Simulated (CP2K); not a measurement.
**C3H3NS (thiazole) at GFN1-xTB**

What is the vertical singlet–triplet gap of C3H3NS (thiazole) at GFN1-xTB? 

The results are computed with CP2K 2026.2.

7 further runs of the same task are left out: 6 that didn't finish, 1 set aside as unsound or not needed.

### Step 1. The structure to begin with

The species is C3H3NS (8 atoms), meant as a singlet with charge 0. SMILES: `c1cscn1`. The coordinates come from a PBE0-D4/def2-TZVP relaxation.

Bond lengths: C1–C2 1.361 Å, C2–S3 1.704 Å, S3–C4 1.716 Å, C1–N5 1.363 Å, C4–N5 1.296 Å, C1–H6 1.082 Å, C2–H7 1.079 Å, C4–H8 1.082 Å. Some angles: C1–C2–S3 109.5°, C2–C1–N5 115.8°, C2–S3–C4 89.4°, S3–C4–N5 115.0°, C1–N5–C4 110.4°, C1–C2–H7 128.7°, S3–C2–H7 121.8°, C2–C1–H6 124.8°, N5–C1–H6 119.4°, S3–C4–H8 121.0°.

### Step 2. A single-point energy at GFN1-xTB

The input, calc.inp:

```
&GLOBAL
   PROJECT_NAME calc
   RUN_TYPE ENERGY
   PRINT_LEVEL MEDIUM
&END GLOBAL
&FORCE_EVAL
   METHOD Quickstep
   &DFT
      &QS
         METHOD XTB
         EPS_DEFAULT 1.0E-10
         &XTB
            GFN_TYPE 1
            CHECK_ATOMIC_CHARGES F
         &END XTB
      &END QS
      ! cluster boundary conditions
      &POISSON
         PERIODIC NONE
         POISSON_SOLVER ANALYTIC
      &END POISSON
      ! self-consistent field
      &SCF
         SCF_GUESS ATOMIC
         EPS_SCF 1.0E-07
         MAX_SCF 40
         &OT
            MINIMIZER DIIS
            PRECONDITIONER FULL_ALL
         &END OT
         &OUTER_SCF
            EPS_SCF 1.0E-07
            MAX_SCF 5
         &END OUTER_SCF
      &END SCF
      &PRINT
         &MOMENTS
            PERIODIC F
            REFERENCE COM
            MAX_MOMENT 1
         &END MOMENTS
         &MO_CUBES
            NLUMO 5
            NHOMO -1
            WRITE_CUBE F
         &END MO_CUBES
         &HIRSHFELD OFF
         &END HIRSHFELD
      &END PRINT
   &END DFT
   ! atoms, cell and kinds
   &SUBSYS
      ! box in angstrom
      &CELL
         ABC 19.1 19.6 18.1
         PERIODIC NONE
      &END CELL
      &COORD
         C      8.905300    10.703700     9.589900
         C     10.217700    10.389500     9.412000
         S     10.339100     8.927100     8.545000
         C      8.626800     8.841700     8.483200
         N      8.008500     9.823200     9.061600
         H      8.545500    11.582300    10.108800
         H     11.091500    10.930600     9.738900
         H      8.127400     8.017700     7.991200
      &END COORD
   &END SUBSYS
&END FORCE_EVAL
```

Started as:

```sh
$ OMP_NUM_THREADS=1 cp2k.psmp -i calc.inp > calc.out 2>&1
```

The program printed:

```text
CP2K| version string:                                       CP2K version 2026.2
[...]
 GLOBAL| Method name                                                        CP2K
[...]
 GLOBAL| Run type                                                         ENERGY
[...]
                             - Atoms:                                          8
[...]
                             - Spherical basis functions:                     31
[...]
 Number of electrons:                                                         26
[...]
     1 OT DIIS     0.15E+00    0.0     0.08361206       -14.7360374565 -1.47E+01
[...]
    15 OT DIIS     0.15E+00    0.0     0.00000007       -14.8170652742 -1.95E-13
  *** SCF run converged in    15 steps ***
[...]
 TB_DIPOLE| Moment [Debye]          1.23660324      -0.17886441      -0.09806283
 TB_DIPOLE| Derivative [a.u.]       0.00000000       0.00000000       0.00000000
[...]
 ENERGY| Total FORCE_EVAL ( QS ) energy [hartree]            -14.817065274171092
[...]
```

Wall time 0.46 s (1 thread of Arm Neoverse V1, shared host).

### Step 3. The triplet

The input, mol.inp:

```
&global
    project_name mol
    run_type ENERGY
    print_level MEDIUM
&end global
&force_eval
    method Quickstep
    &dft
        multiplicity 3
        spin_polarized T
        ! Quickstep
        &qs
            method XTB
            eps_default 1.0E-10
            &xtb
                gfn_type 1
                check_atomic_charges F
            &end xtb
        &end qs
        ! no periodic images
        &poisson
            periodic NONE
            poisson_solver ANALYTIC
        &end poisson
        ! self-consistent field
        &scf
            scf_guess ATOMIC
            eps_scf 1.0E-07
            max_scf 40
            &ot
                minimizer CG
                preconditioner FULL_SINGLE_INVERSE
                linesearch 3PNT
            &end ot
            &outer_scf
                eps_scf 1.0E-07
                max_scf 10
            &end outer_scf
        &end scf
        &print
            &moments
                periodic F
                reference COM
                max_moment 1
            &end moments
            &mo_cubes
                nlumo 5
                nhomo -1
                write_cube F
            &end mo_cubes
            &hirshfeld OFF
            &end hirshfeld
        &end print
    &end dft
    ! structure
    &subsys
        &cell
            abc 19.1 19.6 18.1
            periodic NONE
        &end cell
        &coord
            C      8.905300    10.703700     9.589900
            C     10.217700    10.389500     9.412000
            S     10.339100     8.927100     8.545000
            C      8.626800     8.841700     8.483200
            N      8.008500     9.823200     9.061600
            H      8.545500    11.582300    10.108800
            H     11.091500    10.930600     9.738900
            H      8.127400     8.017700     7.991200
        &end coord
    &end subsys
&end force_eval
```

Started as:

```sh
$ OMP_NUM_THREADS=1 cp2k.psmp -i mol.inp > mol.out 2>&1
```

The program printed:

```text
CP2K| version string:                                       CP2K version 2026.2
[...]
 GLOBAL| Method name                                                        CP2K
[...]
 GLOBAL| Run type                                                         ENERGY
[...]
                             - Atoms:                                          8
[...]
                             - Spherical basis functions:                     31
[...]
 Number of electrons:                                                         14
[...]
     1 OT CG       0.64E-01    0.0     0.04820690       -14.5478409099 -1.45E+01
[...]
    16 OT CG       0.11E+00    0.0     0.00000009       -14.6624282209 -1.22E-12
  *** SCF run converged in    16 steps ***
[...]
 TB_DIPOLE| Moment [Debye]          1.17019689       0.33808754       0.20825342
 TB_DIPOLE| Derivative [a.u.]       0.00000000       0.00000000       0.00000000
[...]
 ENERGY| Total FORCE_EVAL ( QS ) energy [hartree]            -14.662428220917668
[...]
```

Wall time 2.5 s (1 thread of Arm Neoverse V1, shared host).

### Step 4. Outcome

At GFN1-xTB:

| quantity | value |
| --- | --- |
| singlet: total energy | -14.81707 Eh |
| singlet: dipole moment (from atomic charges alone) | 1.25 D |
| singlet: HOMO energy | -11.58 eV |
| singlet: dispersion energy | -7.76 kJ/mol |
| triplet: total energy | -14.66243 Eh |
| triplet: dipole moment (from atomic charges alone) | 1.24 D |
| triplet: HOMO energy (highest over α and β) | -7.36 eV |
| triplet: dispersion energy | -7.76 kJ/mol |
| vertical energy of the triplet above the singlet | 4.208 eV |

The method runs without spin polarisation, so open shells lack the exchange term that lowers high spin: such gaps come out too high and can have the wrong sign. At this shape the triplet lies 4.21 eV (97 kcal/mol) above the singlet. The dipole (singlet) comes from point charges on the atoms alone, without atomic dipoles, so it is partial. The dipole (triplet) comes from point charges on the atoms alone, without atomic dipoles, so it is partial.
